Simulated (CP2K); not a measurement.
**A workflow on C3H6ClN (SMILES NC/C=C\Cl)**

Wanted: a geometry optimisation (GFN1-xTB), then vibrational wavenumbers of C3H6ClN. 

The calculation is run with CP2K 2026.2.

2 further runs of the same task are left out: 1 that didn't finish, 1 set aside as unsound or not needed.

**1. Starting point**

C3H6ClN: 11 atoms, total charge 0, spin state singlet. As SMILES, `NC/C=C\Cl`. The shape is that of a GFN2-xTB optimisation. This is one conformer, not always the lowest. The run starts from this shape.

Bond lengths: N1–C2 1.456 Å, C2–C3 1.497 Å, C3–C4 1.321 Å, C4–Cl5 1.725 Å, N1–H6 1.014 Å, N1–H7 1.015 Å, C2–H8 1.102 Å, C2–H9 1.097 Å, C3–H10 1.080 Å, C4–H11 1.078 Å. Some angles: N1–C2–C3 109.6°, C2–C3–C4 126.0°, C3–C4–Cl5 123.3°, N1–C2–H8 114.0°, N1–C2–H9 107.3°, C3–C2–H8 109.6°, C3–C2–H9 108.6°, C2–N1–H6 110.4°, C2–N1–H7 110.2°, C2–C3–H10 115.0°.

**2. A geometry optimisation at GFN1-xTB (run 1)**

qs.inp reads:

```
&FORCE_EVAL
  METHOD QUICKSTEP
  &DFT
    CHARGE 0
    MULTIPLICITY 1
    ! Quickstep
    &QS
      METHOD XTB
      EPS_DEFAULT 1.0E-10
      &XTB
        GFN_TYPE 1
        CHECK_ATOMIC_CHARGES F
      &END XTB
    &END QS
    &POISSON
      PERIODIC NONE
      POISSON_SOLVER ANALYTIC
    &END POISSON
    &SCF
      SCF_GUESS ATOMIC
      EPS_SCF 1.0E-07
      MAX_SCF 150
      ADDED_MOS 2
      &DIAGONALIZATION
        ALGORITHM STANDARD
      &END DIAGONALIZATION
      &MIXING
        METHOD DIRECT_P_MIXING
        ALPHA 0.4
      &END MIXING
    &END SCF
    &PRINT
      &MOMENTS
        PERIODIC F
        REFERENCE COM
        MAX_MOMENT 1
      &END MOMENTS
      &MULLIKEN OFF
      &END MULLIKEN
      &HIRSHFELD OFF
      &END HIRSHFELD
    &END PRINT
  &END DFT
  &SUBSYS
    &CELL
      ABC [angstrom] 11.5 11.3 12.3
      PERIODIC NONE
    &END CELL
    &COORD
      UNIT bohr
      N     -1.8156111     0.7664351     2.8200383
      C     -0.1509135     1.2324794     0.6800935
      C     -0.4619247    -0.8298354    -1.2300605
      C      1.3017189    -1.6706880    -2.7843792
      Cl     4.3293248    -0.4678584    -2.8744246
      H     -1.7095974     2.2091465     4.0755912
      H     -1.2920246    -0.8396053     3.7271446
      H      1.8586401     1.4104916     1.1954785
      H     -0.7382971     3.0246011    -0.1786736
      H     -2.3183727    -1.6743162    -1.2914577
      H      0.9970195    -3.1608504    -4.1393506
    &END COORD
    &TOPOLOGY
      &CENTER_COORDINATES
      &END CENTER_COORDINATES
    &END TOPOLOGY
  &END SUBSYS
&END FORCE_EVAL

! ionic moves
&MOTION
  &GEO_OPT
    OPTIMIZER LBFGS
    MAX_ITER 100
    MAX_FORCE 1.0E-04
    RMS_FORCE 6.7E-05
  &END GEO_OPT
  &PRINT
    &TRAJECTORY
      &EACH
        GEO_OPT 1
      &END EACH
    &END TRAJECTORY
    &FORCES ON
      &EACH
        GEO_OPT 1
      &END EACH
    &END FORCES
    &RESTART OFF
    &END RESTART
    &RESTART_HISTORY OFF
    &END RESTART_HISTORY
  &END PRINT
&END MOTION

&GLOBAL
  PROJECT qs
  RUN_TYPE GEO_OPT
  PRINT_LEVEL LOW
&END GLOBAL
```

Run with:

```
$ OMP_NUM_THREADS=1 cp2k.psmp qs.inp > qs.out
```

Output:

```text
CP2K| version string:                                       CP2K version 2026.2
[...]
 GLOBAL| Method name                                                        CP2K
[...]
 GLOBAL| Run type                                                        GEO_OPT
[...]
                             - Atoms:                                         11
[...]
                             - Spherical basis functions:                     37
[...]
 Number of electrons:                                                         30
[...]
     1 P_Mix/Diag. 0.40E+00    0.0     0.26041524       -16.9701737604 -1.70E+01
[...]
  *** SCF run converged in    13 steps ***
[...]
 ENERGY| Total FORCE_EVAL ( QS ) energy [hartree]            -17.001180028323752
[...]
 OPT| Step number                                                              1
[...]
 OPT| Total energy [hartree]                                      -17.0013069301
[...]
 OPT| Step number                                                             62
[...]
 OPT| Total energy [hartree]                                      -17.0015940073
[...]
 OPT| Step number                                                             63
[...]
 OPT| Total energy [hartree]                                      -17.0015941523
[...]
 ***                    GEOMETRY OPTIMIZATION COMPLETED                      ***
[...]
     8 DIIS/Diag.  0.12E-07    0.0     0.00000003       -17.0015941523 -8.53E-14
  *** SCF run converged in     8 steps ***
[...]
 TB_DIPOLE| Moment [Debye]         -0.48934614      -0.01112262       0.49667372
 TB_DIPOLE| Derivative [a.u.]       0.00000000       0.00000000       0.00000000
 ENERGY| Total FORCE_EVAL ( QS ) energy [hartree]            -17.001594152281093
[...]
```

It took 2.7 s on 1 thread of Arm Neoverse N1, shared host; peak memory 0.15 GiB.

Step by step:

```
step  energy from the first frame kept (eV)  largest force (eV/Å)
   1                                 0.0000                0.1875
   4                                -0.0041                0.2076
   7                                -0.0058                0.0345
  10                                -0.0059                0.0142
  13                                -0.0061                0.0181
  16                                -0.0061                0.0624
  19                                -0.0063                0.0119
  22                                -0.0063                0.0093
  25                                -0.0064                0.0402
  28                                -0.0065                0.0394
  31                                -0.0067                0.0268
  34                                -0.0069                0.0245
  37                                -0.0071                0.0250
  40                                -0.0075                0.0296
  43                                -0.0076                0.0476
  46                                -0.0076                0.0104
  49                                -0.0077                0.0076
  52                                -0.0077                0.0080
  55                                -0.0077                0.0140
  58                                -0.0078                0.0081
  61                                -0.0078                0.0374
  64                                -0.0078                0.0055
```

After the run. Bond lengths: N1–C2 1.463 Å, C2–C3 1.500 Å, C3–C4 1.323 Å, C4–Cl5 1.725 Å, N1–H6 1.014 Å, N1–H7 1.014 Å, C2–H8 1.101 Å, C2–H9 1.097 Å, C3–H10 1.086 Å, C4–H11 1.083 Å. Some angles: N1–C2–C3 109.2°, C2–C3–C4 125.7°, C3–C4–Cl5 123.8°, N1–C2–H8 111.7°, N1–C2–H9 107.7°, C3–C2–H8 110.6°, C3–C2–H9 109.3°, C2–N1–H6 108.6°, C2–N1–H7 108.7°, C2–C3–H10 115.3°.

**3. Vibrational wavenumbers at GFN1-xTB (run 2)**

mol.inp reads:

```
&GLOBAL
   PROJECT_NAME mol
   RUN_TYPE VIBRATIONAL_ANALYSIS
   PRINT_LEVEL LOW
&END GLOBAL
&FORCE_EVAL
   METHOD QUICKSTEP
   &DFT
      &QS
         METHOD XTB
         EPS_DEFAULT 1.0E-10
         &XTB
            GFN_TYPE 1
            CHECK_ATOMIC_CHARGES F
         &END XTB
      &END QS
      &POISSON
         PERIODIC NONE
         POISSON_SOLVER ANALYTIC
      &END POISSON
      &SCF
         SCF_GUESS ATOMIC
         EPS_SCF 1.0E-08
         MAX_SCF 150
         ADDED_MOS 2
         &DIAGONALIZATION
            ALGORITHM STANDARD
         &END DIAGONALIZATION
         &MIXING
            METHOD DIRECT_P_MIXING
            ALPHA 0.4
         &END MIXING
      &END SCF
      &PRINT
         &MOMENTS
            PERIODIC F
            REFERENCE COM
            MAX_MOMENT 1
         &END MOMENTS
         &MULLIKEN OFF
         &END MULLIKEN
         &HIRSHFELD OFF
         &END HIRSHFELD
      &END PRINT
   &END DFT
   &SUBSYS
      &CELL
         ABC 11.6 11.3 12.3
         PERIODIC NONE
      &END CELL
      &COORD
         UNIT bohr
         N      8.1270280    11.4176515    14.5103131
         C      9.6225213    12.0467754    12.2727564
         C      9.3370876     9.9837368    10.3488206
         C     11.1734158     9.0411395     8.9374200
         Cl    14.2664401    10.0649724     9.0659063
         H      8.2611626    12.8619333    15.7626195
         H      8.8714251     9.8515580    15.3279806
         H     11.6290250    12.3352232    12.7426859
         H      8.8799421    13.8185524    11.4944217
         H      7.4407399     9.2259321    10.1530336
         H     10.8561138     7.5483749     7.5746894
      &END COORD
      &TOPOLOGY
         &CENTER_COORDINATES
         &END CENTER_COORDINATES
      &END TOPOLOGY
   &END SUBSYS
&END FORCE_EVAL
&VIBRATIONAL_ANALYSIS
   DX 0.02
   INTENSITIES T
   NPROC_REP 1
   &PRINT
      &PROGRAM_RUN_INFO ON
      &END PROGRAM_RUN_INFO
   &END PRINT
&END VIBRATIONAL_ANALYSIS
```

Run with:

```
$ OMP_NUM_THREADS=1 cp2k.psmp -i mol.inp > mol.out 2>&1
```

Output:

```text
CP2K| version string:                                       CP2K version 2026.2
[...]
 GLOBAL| Method name                                                        CP2K
[...]
 GLOBAL| Run type                                           VIBRATIONAL_ANALYSIS
[...]
                             - Atoms:                                         11
[...]
                             - Spherical basis functions:                     37
[...]
  Dipole moment [Debye]
    X=   -0.00010330 Y=   -0.00402933 Z=   -0.00172287     Total=     0.00438343
 VIB|
[...]
 VIB|Frequency (cm^-1)  4.6145894815E+01    1.7511092425E+02    2.1144885975E+02
 VIB|IR int (KM/Mole)   1.8087175850E+00    5.2147679419E+00    1.7459455483E+01
[...]
 VIB|Frequency (cm^-1)  2.9427068892E+03    2.9952376882E+03    3.0920052676E+03
 VIB|IR int (KM/Mole)   1.7123622579E+01    1.5475550213E+01    1.3660370921E+00
[...]
 VIB|Frequency (cm^-1)  3.1142846085E+03    3.4249459277E+03    3.5010689465E+03
 VIB|IR int (KM/Mole)   1.5698327672E+01    1.8907701036E-01    2.6356061624E-02
[...]
```

It took 3.9 s on 1 thread of Arm Neoverse N1, shared host; peak memory 0.17 GiB.

**4. Summary of results**

| quantity | value |
| --- | --- |
| run 1, GFN1-xTB: total energy at the end | -17.00159 Eh |
| run 1, GFN1-xTB: dipole moment (from atomic charges alone) | 0.70 D |
| run 1, GFN1-xTB: dispersion energy | -9.94 kJ/mol |
| run 2, GFN1-xTB: lowest harmonic wavenumber | 46 cm⁻¹ |
| run 2, GFN1-xTB: highest harmonic wavenumber | 3501 cm⁻¹ |
| run 2, GFN1-xTB: zero-point energy | 227.7 kJ/mol |

**Reading.** The dipole (run 1, GFN1-xTB) comes from point charges on the atoms alone, without atomic dipoles, so it is partial. The optimisation (run 1, GFN1-xTB) took 63 steps and changed the energy by -0.011 eV. All 27 modes (run 2, GFN1-xTB) are real, so the shape is a minimum at this level.
